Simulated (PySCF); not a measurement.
CHO (SMILES [CH-]=O), charge -1, singlet, at the geometry of the source list (in this run its highest filled SCF level lies above zero, so its values depend strongly on the basis, on diffuse functions most of all). Base run: PySCF with HF/cc-pVDZ.

Input for PySCF:
```python
from pyscf import gto, scf

mol = gto.Mole()
mol.atom = '''
    O     0.000000    0.311463    1.009260
    C     0.000000    0.311463   -0.210855
    H     0.000000   -0.622927   -0.798405
'''
mol.basis = 'cc-pvdz'
mol.charge = -1
mol.spin = 0
mol.verbose = 4
mol.build()

mf = scf.RHF(mol)
mf.kernel()
```

Each row names what was changed in the base input (with any setting that the change needs).

```csv
change,ΔE vs base (mEh),SCF cycles
base,0.000,10
conv_tol_grad = 1e-3,0.000,10
conv_tol = 1e-6,0.000,8
solver = newton; init_guess = 1e,0.000,-
diis = off; damp = 0.6 (with mf.diis_start_cycle = 200; with mf.max_cycle = 150),0.000,38
conv_tol = 1e-7,0.000,9
diis_space = 20,0.000,10
level_shift = 1.0 (with mf.max_cycle = 100),0.000,23
diis_space = 2,0.000,14
diis_space = 12,0.000,10
diis = off (with mf.max_cycle = 100),0.000,39
init_guess = sap,0.000,9
DIIS = ADIIS,0.000,18
```
